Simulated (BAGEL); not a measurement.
# triplet C3H6O: levels of theory compared

Wanted: a comparison of 4 runs (UHF/STO-3G, UHF/3-21G, ROHF/6-31G*, ROHF/cc-pVDZ) of triplet C3H6O. 

The results are computed with BAGEL 1.2.2.

**1. Starting point**

C3H6O: 10 atoms, total charge 0, spin state triplet. SMILES of the parent species: `CCC=O`. The shape is that of a PBE0-D4/def2-TZVP optimisation. That shape belongs to the parent species and isn't relaxed for this state.

Bond lengths: C1–C2 1.524 Å, C2–C3 1.499 Å, C3–O4 1.200 Å, C1–H5 1.091 Å, C1–H6 1.093 Å, C1–H7 1.092 Å, C2–H8 1.091 Å, C2–H9 1.098 Å, C3–H10 1.115 Å. Some angles: C1–C2–C3 111.5°, C2–C3–O4 125.2°, C1–C2–H8 112.1°, C1–C2–H9 109.4°, C3–C2–H8 108.7°, C3–C2–H9 106.9°, C2–C1–H5 110.8°, C2–C1–H6 111.3°, C2–C1–H7 111.1°, C2–C3–H10 114.5°.

**2. A single-point energy at UHF/STO-3G (density fitting with cc-pvqz-jkfit) (run 1)**

Input file job.json:

```json
{ "bagel": [

{
  "title": "molecule",
  "basis": "sto-3g",
  "df_basis": "cc-pvqz-jkfit",
  "angstrom": true,
  "geometry": [
    { "atom": "C", "xyz": [   -0.707700,    0.551310,    0.734520 ] },
    { "atom": "C", "xyz": [    0.009990,   -0.611320,    0.059310 ] },
    { "atom": "C", "xyz": [    0.904630,   -0.138160,   -1.046290 ] },
    { "atom": "O", "xyz": [    0.876860,   -0.536860,   -2.177460 ] },
    { "atom": "H", "xyz": [   -1.291210,    0.203260,    1.587990 ] },
    { "atom": "H", "xyz": [    0.002580,    1.297550,    1.100060 ] },
    { "atom": "H", "xyz": [   -1.389300,    1.048470,    0.041120 ] },
    { "atom": "H", "xyz": [   -0.687970,   -1.346680,   -0.344940 ] },
    { "atom": "H", "xyz": [    0.650120,   -1.119310,    0.792320 ] },
    { "atom": "H", "xyz": [    1.632020,    0.651720,   -0.746620 ] }
  ]
},
{
  "title": "uhf",
  "nopen": 2
},
{
  "title": "print",
  "file": "orbitals.molden",
  "orbitals": true
}

]}
```

On the command line:

```
$ BAGEL_NUM_THREADS=1 BAGEL job.json > job.out
```

The log of the run:

```text
* using 1 threads per process

  ===============================================================
  ===============================================================

  *** Geometry ***

  { "atom" : "C", "xyz" : [     -1.337359,      1.041825,      1.388042 ] },
  { "atom" : "C", "xyz" : [      0.018878,     -1.155227,      0.112080 ] },
  { "atom" : "C", "xyz" : [      1.709503,     -0.261085,     -1.977202 ] },
[... 6 lines of this table left out ...]
  { "atom" : "H", "xyz" : [      3.084071,      1.231572,     -1.410907 ] },

  Number of auxiliary basis functions:      730

  Since a DF basis is specified, we compute 2- and 3-index integrals:
    o Being stored without compression. Storage requirement is 0.004 GB

  Number of basis functions:       26
  Number of electrons      :       32

    * METHOD: MOLECULE                             0.48

  *** Open-shell HF ***

  === Nuclear Repulsion ===
   117.0651892294

      * DIIS with orbital gradients will be used.

  === UHF iteration (sto-3g) ===
      0       -189.29449902          0.03638868           0.05
      1       -189.40239394          0.01773305           0.05
      2       -189.42918914          0.00748183           0.05
[... 19 lines of this table left out ...]
     22       -189.43776346          0.00000001           0.05
    * SCF iteration converged.

    * S^2 (UHF) is 2.0049

    * Permanent dipole moment:
           (    0.031865,    -0.101063,    -0.336581) a.u.

    * METHOD: UHF                                  1.30

    * METHOD: PRINT                                0.00

  ===============================================================
```

It took 1.9 s on 1 thread of Arm Neoverse V1, shared host.

**3. The energy at UHF/3-21G (density fitting with cc-pvqz-jkfit) (run 2)**

Input file job.json:

```json
{ "bagel": [

{
  "title": "molecule",
  "basis": "3-21g",
  "df_basis": "cc-pvqz-jkfit",
  "angstrom": true,
  "geometry": [
    { "atom": "C", "xyz": [      -0.707700,       0.551310,       0.734520 ] },
    { "atom": "C", "xyz": [       0.009990,      -0.611320,       0.059310 ] },
    { "atom": "C", "xyz": [       0.904630,      -0.138160,      -1.046290 ] },
    { "atom": "O", "xyz": [       0.876860,      -0.536860,      -2.177460 ] },
    { "atom": "H", "xyz": [      -1.291210,       0.203260,       1.587990 ] },
    { "atom": "H", "xyz": [       0.002580,       1.297550,       1.100060 ] },
    { "atom": "H", "xyz": [      -1.389300,       1.048470,       0.041120 ] },
    { "atom": "H", "xyz": [      -0.687970,      -1.346680,      -0.344940 ] },
    { "atom": "H", "xyz": [       0.650120,      -1.119310,       0.792320 ] },
    { "atom": "H", "xyz": [       1.632020,       0.651720,      -0.746620 ] }
  ]
},

{ "title": "uhf", "nopen": 2 },

{ "title": "print", "file": "orbitals.molden", "orbitals": true }

]}
```

On the command line:

```
$ BAGEL_NUM_THREADS=1 BAGEL job.json > job.out
```

The log of the run:

```text
* using 1 threads per process

  ===============================================================
  ===============================================================

  *** Geometry ***

  { "atom" : "C", "xyz" : [     -1.337359,      1.041825,      1.388042 ] },
  { "atom" : "C", "xyz" : [      0.018878,     -1.155227,      0.112080 ] },
  { "atom" : "C", "xyz" : [      1.709503,     -0.261085,     -1.977202 ] },
[... 6 lines of this table left out ...]
  { "atom" : "H", "xyz" : [      3.084071,      1.231572,     -1.410907 ] },

  Number of auxiliary basis functions:      730

  Since a DF basis is specified, we compute 2- and 3-index integrals:
    o Being stored without compression. Storage requirement is 0.013 GB

  Number of basis functions:       48
  Number of electrons      :       32

    * METHOD: MOLECULE                             0.49

  *** Open-shell HF ***

  === Nuclear Repulsion ===
   117.0651892294

      * DIIS with orbital gradients will be used.

  === UHF iteration (3-21g) ===
      0       -190.57871209          0.04603158           0.10
      1       -190.69886341          0.03086108           0.10
      2       -190.74061795          0.01887370           0.10
[... 22 lines of this table left out ...]
     25       -190.77110163          0.00000001           0.10
    * SCF iteration converged.

    * S^2 (UHF) is 2.0107

    * Permanent dipole moment:
           (    0.061706,    -0.172657,    -0.610440) a.u.

    * METHOD: UHF                                  2.76

    * METHOD: PRINT                                0.01

  ===============================================================
```

Run time: 3.6 s. Hardware: 1 thread of Arm Neoverse V1, shared host.

Run 3 isn't shown in full; the table further down has it.

**4. The energy at ROHF/cc-pVDZ (density fitting with cc-pvqz-jkfit) (run 4)**

Input file input.json:

```json
{ "bagel" : [

{
  "title" : "molecule",
  "basis" : "cc-pvdz.json",
  "df_basis" : "cc-pvqz-jkfit",
  "angstrom" : true,
  "geometry" : [
    { "atom" : "C", "xyz" : [   -0.707700,    0.551310,    0.734520 ] },
    { "atom" : "C", "xyz" : [    0.009990,   -0.611320,    0.059310 ] },
    { "atom" : "C", "xyz" : [    0.904630,   -0.138160,   -1.046290 ] },
    { "atom" : "O", "xyz" : [    0.876860,   -0.536860,   -2.177460 ] },
    { "atom" : "H", "xyz" : [   -1.291210,    0.203260,    1.587990 ] },
    { "atom" : "H", "xyz" : [    0.002580,    1.297550,    1.100060 ] },
    { "atom" : "H", "xyz" : [   -1.389300,    1.048470,    0.041120 ] },
    { "atom" : "H", "xyz" : [   -0.687970,   -1.346680,   -0.344940 ] },
    { "atom" : "H", "xyz" : [    0.650120,   -1.119310,    0.792320 ] },
    { "atom" : "H", "xyz" : [    1.632020,    0.651720,   -0.746620 ] }
  ]
},
{ "title" : "rohf", "nopen" : 2 },
{ "title" : "print", "file" : "orbitals.molden", "orbitals" : true }

]}
```

The basis set cc-pVDZ is read from a file made from the Basis Set Exchange's data (not shown).

On the command line:

```
$ BAGEL_NUM_THREADS=1 BAGEL input.json > input.out
```

The log of the run:

```text
* using 1 threads per process

  ===============================================================
  ===============================================================

  *** Geometry ***

  { "atom" : "C", "xyz" : [     -1.337359,      1.041825,      1.388042 ] },
  { "atom" : "C", "xyz" : [      0.018878,     -1.155227,      0.112080 ] },
  { "atom" : "C", "xyz" : [      1.709503,     -0.261085,     -1.977202 ] },
[... 6 lines of this table left out ...]
  { "atom" : "H", "xyz" : [      3.084071,      1.231572,     -1.410907 ] },

  Number of auxiliary basis functions:      730

  Since a DF basis is specified, we compute 2- and 3-index integrals:
    o Being stored without compression. Storage requirement is 0.043 GB

  Number of basis functions:       86
  Number of electrons      :       32

    * METHOD: MOLECULE                             0.60

  *** Open-shell HF ***

  === Nuclear Repulsion ===
   117.0651892294

      * DIIS with orbital gradients will be used.

  === ROHF iteration (cc-pvdz.json) ===
      0       -191.58424447          0.02906729           0.21
      1       -191.73980458          0.01953295           0.21
      2       -191.78769838          0.01320077           0.21
[... 21 lines of this table left out ...]
     24       -191.84625342          0.00000001           0.20
    * SCF iteration converged.

    * S^2 (ROHF) is 2.0000

    * Permanent dipole moment:
           (    0.055306,    -0.126638,    -0.497660) a.u.

    * METHOD: ROHF                                 5.32

    * METHOD: PRINT                                0.02

  ===============================================================
```

Wall time 6.3 s (1 thread of Arm Neoverse V1, shared host).

**5. All runs side by side**

| run | level | energy (Eh) | dipole moment (D) | ⟨S²⟩ | wall time |
| --- | --- | --- | --- | --- | --- |
| 1 | UHF/STO-3G (density fitting with cc-pvqz-jkfit) | -189.437763 | 0.90 | 2.005 | 1.9 s |
| 2 | UHF/3-21G (density fitting with cc-pvqz-jkfit) | -190.771102 | 1.62 | 2.011 | 3.6 s |
| 3 | ROHF/6-31G* (density fitting with cc-pvqz-jkfit, spherical functions) | -191.828120 | 1.39 | 2.000 | 4.8 s |
| 4 | ROHF/cc-pVDZ (density fitting with cc-pvqz-jkfit) | -191.846253 | 1.31 | 2.000 | 6.3 s |

**6. Results**

| quantity | value |
| --- | --- |
| run 4: total energy | -191.84625 Eh |
| run 4: dipole moment | 1.31 D |
| run 4: ⟨S²⟩ | 2.000 |

In words: The dipole moment (its size) runs from 0.90 D (UHF/STO-3G) to 1.62 D (UHF/3-21G). In run 1 the basis is minimal, so the values are rough. All runs together took 17 s, the longest 6.3 s.
